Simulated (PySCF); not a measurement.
Molecule: `CCCCl`, C3H7Cl.

Atom-mapped SMILES (the numbers label the heavy atoms): `[CH3:1][CH2:2][CH2:3][Cl:4]` (H(Xn): hydrogen on atom n).

Spin–spin couplings on one PBE0-D3(BJ)/def2-SVP geometry, PySCF 2.14.0 with density-fitted response routines, gas phase, non-relativistic, equivalent pairs averaged (without the spin–dipole term); isotopes 13C, 1H; functional B3LYP.

Task: How do the couplings (Hz) change with the basis set? Times are CPU seconds on 1 thread of an Arm Neoverse V1, shared host. Far from the basis limit: 6-31G*, pcJ-0, def2-TZVP, cc-pVTZ.

Result: 
| basis set | functions | 1J(C3,H(C3)) | 1J(C2,H(C2)) | 1J(C1,H(C1)) | 1J(C1,C2) | 1J(C2,C3) | 2J(H(C2),H(C2)) | 2J(H(C1),H(C1)) | core-s |
| --- | --- | --- | --- | --- | --- | --- | --- | --- | --- |
| 6-31G* | 74 | 160.3 | 144.7 | 142.0 | 49.9 | 48.4 | -16.9 | -15.5 | 3.9 |
| pcJ-0 | 77 | 130.6 | 113.5 | 114.3 | 28.7 | 24.8 | -15.6 | -13.7 | 3.7 |
| def2-TZVP | 172 | 146.9 | 124.4 | 125.7 | 36.6 | 35.7 | -13.5 | -12.0 | 12 |
| pcJ-1 | 182 | 155.1 | 131.8 | 133.4 | 38.3 | 37.6 | -15.9 | -14.0 | 13 |
| cc-pVTZ | 222 | 137.4 | 115.9 | 118.6 | 27.5 | 27.4 | -13.2 | -11.4 | 18 |

The Fermi-contact term samples the wavefunction at the nucleus, which is why sets with added tight s functions (names with J) are made for couplings.
